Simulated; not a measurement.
Surface energy of relaxed, unreconstructed slabs of bcc Rb (J/m²), each level at its own lattice constant:

```
face   atoms in the slab   LDA   PBE  PBEsol
-----  -----------------  ----  ----  ------
(100)                  6  0.12  0.09    0.10
(110)                  4  0.10  0.08    0.09
(111)                 12  0.13  0.10    0.12
(211)                  6     ?  0.09    0.10
```

Question: Estimate the withheld value from the ratio of LDA and PBE on the other faces.

Answer: Ratios: (100) 1.333, (110) 1.250, (111) 1.300; mean 1.294. For the (211) face: 0.09 × 1.294 = 0.12 J/m². The run gives 0.11 J/m². The difference, like the spread of the ratios, is within what rounding the table to 0.01 J/m² can cause, so it shows no special behaviour of the (211) face.

The program's density-functional and Hartree–Fock values are scalar-relativistic unless marked +SOC, with PAW data made under PBE.

The program is a quantum-chemistry and plane-wave code.
